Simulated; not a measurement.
We consider TaNO (P2₁/c, No. 14), described by LDA (plane waves, PAW).

Numerical settings: plane-wave cutoff 520 eV, 8×8×8 k mesh, Fermi–Dirac smearing 0.01 eV, scalar-relativistic PAW data made under PBE.

Cell (relaxed at this level):

```cif
data_N4O4Ta4
_chemical_formula_sum 'Ta4 N4 O4'
_space_group_name_H-M_alt 'P21/c'
_space_group_IT_number 14
_space_group_name_Hall '-P 2ybc'
_cell_length_a 4.91737
_cell_length_b 4.99129
_cell_length_c 5.13820
_cell_angle_alpha 90.000
_cell_angle_beta 99.899
_cell_angle_gamma 90.000
loop_
_atom_site_label
_atom_site_type_symbol
_atom_site_symmetry_multiplicity
_atom_site_Wyckoff_symbol
_atom_site_fract_x
_atom_site_fract_y
_atom_site_fract_z
_atom_site_occupancy
Ta1 Ta 4 e 0.29416 0.04618 0.21539 1
N1 N 4 e 0.55936 0.25591 0.01907 1
O1 O 4 e 0.06244 0.32700 0.34618 1
```

Problem. Give the computed band gap.

Solution. 
band gap: 1.84 eV (on the SCF k mesh)

Spin–orbit coupling is not included.

The computed numbers hold no vibrational or temperature effects.
